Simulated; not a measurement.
**doublet [PH4]2+: levels of theory compared**

We compute a comparison of 6 runs (U-r2SCAN0/3-21G, USVWN5/3-21G, USVWN5/6-31G, UBCCD(T)/6-31G, UCCSDT(Q)/3-21G, UCCSDT(Q)/6-31G) of doublet [PH4]2+. 

The calculation is run with an electronic-structure code.

## (1) The structure to begin with

[PH4]2+: 5 atoms, total charge +2, spin state doublet. SMILES of the parent species: `[PH4+]`. The shape is that of a GFN2-xTB optimisation. That shape belongs to the parent species and isn't relaxed for this state.

Bond lengths: P1–H2 1.375 Å, P1–H3 1.375 Å, P1–H4 1.375 Å, P1–H5 1.375 Å. Angles: H2–P1–H3 109.5°, H2–P1–H4 109.5°, H2–P1–H5 109.5°, H3–P1–H4 109.5°, H3–P1–H5 109.5°, H4–P1–H5 109.5°.

## (2) A single-point energy at U-r2SCAN0/3-21G (run 1)

run.yaml reads:

```yaml
crystal:
  periodic: [false, false, false]
  atoms:
    - symbol: P
      position_ang: [-0.000020, -0.000000, 0.000050]
    - symbol: H
      position_ang: [1.357460, -0.061330, 0.210450]
    - symbol: H
      position_ang: [-0.617320, -1.016050, 0.691010]
    - symbol: H
      position_ang: [-0.261860, -0.133750, -1.343340]
    - symbol: H
      position_ang: [-0.478250, 1.211140, 0.441830]
basis:
  gaussian:
    orbitals: 3-21G.json
magnetization:
  spin_polarized: true
  initial_magnetization: 1
hamiltonian:
  xc: {name: r2SCAN0}
accuracy: high
total_charge: 2
```

The basis set 3-21G is read from a file made from the Basis Set Exchange's data (not shown).

Launch:

```
$ dft run run.yaml --threads 1 --pin off --max-ram 2610MiB --events-out events.jsonl --progress --plain --runs-dir runs
```

The log of the run:

```text
Warning: RAYON_NUM_THREADS=1 ignored (pool sized by the plan → 1); use --threads N
Functional definition: r2SCAN0
  name "r2SCAN0"
  parameter a = 0.25
  parameter k0 = 0.174
  parameter k1 = 0.065
  parameter a1 = 4.9479
  exchange = (1 - a)*r2scan_x(k0 = k0, k1 = k1, a1 = a1) + a*exact_x
  correlation = r2scan_c
423 factors; integrals over basis functions are off by at most 4.4e-9 eV
mean field evaluation 1: about -9272.0255 eV, gradient 1.3e1 eV
mean field evaluation 2: about -9272.8922 eV, gradient 6.8e0 eV
mean field evaluation 4: about -9273.1542 eV, gradient 1.8e-1 eV
mean field evaluation 8: about -9273.1302 eV, gradient 1.0e-1 eV
mean field evaluation 16: about -9273.1482 eV, gradient 8.8e-3 eV
mean field evaluation 32: about -9273.1328 eV, gradient 1.2e-1 eV
mean field evaluation 64: about -9273.1337 eV, gradient 1.5e-3 eV
mean field evaluation 96: about -9273.1173 eV, gradient 9.4e-2 eV
mean field -9273.14821472 eV, -340.7819113253 hartree, gradient 9.3e-8 eV, S^2 0.755894; 4 other end points of the search recorded, 0 dependent functions left out
reference -9273.14821540 eV, -340.7819113503 hartree; 9, 8 occupied and 12, 13 virtual orbitals, 423 factors
Total energy: -9273.14821540 eV, -340.7819113503 hartree
```

It took 24 s on 1 thread of AMD EPYC 7R43 (Zen 3), shared host; peak memory 0.2 GiB.

## (3) The energy at USVWN5/3-21G (run 2)

input.yaml reads:

```yaml
crystal:
  periodic: [false, false, false]
  atoms:
    - {symbol: P, position_ang: [-0.000020, -0.000000, 0.000050]}
    - {symbol: H, position_ang: [1.357460, -0.061330, 0.210450]}
    - {symbol: H, position_ang: [-0.617320, -1.016050, 0.691010]}
    - {symbol: H, position_ang: [-0.261860, -0.133750, -1.343340]}
    - {symbol: H, position_ang: [-0.478250, 1.211140, 0.441830]}
basis:
  gaussian:
    orbitals: 3-21G.json
magnetization:
  spin_polarized: true
  initial_magnetization: 1
total_charge: 2
accuracy: high
hamiltonian:
  xc: {name: SVWN5}
```

The basis set 3-21G is read from a file made from the Basis Set Exchange's data (not shown).

Launch:

```
$ dft run input.yaml --threads 1 --pin off --max-ram 2610MiB --events-out events.jsonl --progress --plain --runs-dir runs
```

The log of the run:

```text
Warning: RAYON_NUM_THREADS=1 ignored (pool sized by the plan → 1); use --threads N
Functional definition: SVWN5
  name "SVWN5"
  exchange = slater_x
  correlation = vwn5_c
423 factors; integrals over basis functions are off by at most 4.4e-9 eV
mean field evaluation 1: about -9236.7785 eV, gradient 1.9e1 eV
mean field evaluation 2: about -9236.3371 eV, gradient 2.1e1 eV
mean field evaluation 4: about -9238.7105 eV, gradient 6.8e0 eV
mean field evaluation 8: about -9238.9425 eV, gradient 4.7e0 eV
mean field evaluation 16: about -9239.3002 eV, gradient 3.2e-5 eV
mean field evaluation 32: about -9239.2992 eV, gradient 2.6e-1 eV
mean field -9239.30017106 eV, -339.5380186637 hartree, gradient 6.2e-9 eV, S^2 0.750775; 4 other end points of the search recorded, 0 dependent functions left out
reference -9239.30017294 eV, -339.5380187329 hartree; 9, 8 occupied and 12, 13 virtual orbitals, 423 factors
Total energy: -9239.30017294 eV, -339.5380187329 hartree
```

Run time: 1.7 s. Hardware: 1 thread of AMD EPYC 7R43 (Zen 3), shared host; peak memory 0.11 GiB.

Runs 3 to 5 aren't shown in full; the table further down has their settings and results.

## (4) A single-point energy at UCCSDT(Q)/6-31G (run 6)

Edit input.yaml of step 3 so:

```diff
@@ -9,10 +9,7 @@
 basis:
-  gaussian:
-    orbitals: 3-21G.json
-magnetization:
-  spin_polarized: true
-  initial_magnetization: 1
+  gaussian: {orbitals: 6-31G}
+correlation: {method: ccsdt_q, frozen_orbitals: {H: 0, P: 5}}
+magnetization: {spin_polarized: true, initial_magnetization: 1}
 total_charge: 2
+scf: {omitted_lower_state_checks: [cluster_reference, increment]}
 accuracy: high
-hamiltonian:
-  xc: {name: SVWN5}
```

Launch:

```
$ dft run input.yaml --threads 1 --pin off --max-ram 2610MiB --events-out events.jsonl --progress --plain --runs-dir runs
```

The log of the run:

```text
Warning: RAYON_NUM_THREADS=1 ignored (pool sized by the plan → 1); use --threads N
[... 15 lines left out ...]
5 core orbitals not correlated: weight in the atoms' cores, before any rotation towards them, 1.000 or more for the frozen orbitals, at most 0.000 for the correlated occupied ones
[... 53 lines left out ...]
Total energy: -9305.41136094 eV, -341.9675600802 hartree
Checks for a lower state left out: cluster_reference, increment
```

Wall time 1.8 s (1 thread of AMD EPYC 7R43 (Zen 3), shared host).

## (5) The series

```csv
run,level,frozen core orbitals,energy (Eh),⟨S²⟩,wall time
1,U-r2SCAN0/3-21G,–,-340.781911,0.756,24 s
2,USVWN5/3-21G,–,-339.538019,0.751,1.7 s
3,USVWN5/6-31G,–,-341.251426,0.751,1.4 s
4,UBCCD(T)/6-31G,5,-341.967182,0.757,0.62 s
5,UCCSDT(Q)/3-21G,5,-340.270244,0.757,1.6 s
6,UCCSDT(Q)/6-31G,5,-341.967560,0.757,1.8 s
```

## (6) What came out

| quantity | value |
| --- | --- |
| run 6: total energy | -341.96756 Eh |
| run 6: correlation energy (5 core orbitals frozen) | -73.0 mEh |
| run 6: ⟨S²⟩ of the reference determinant | 0.757 |
| run 6: T1 diagnostic | 0.053 |

Totals of different functionals can't be ranked against each other. All runs together took 31 s, the longest 24 s.
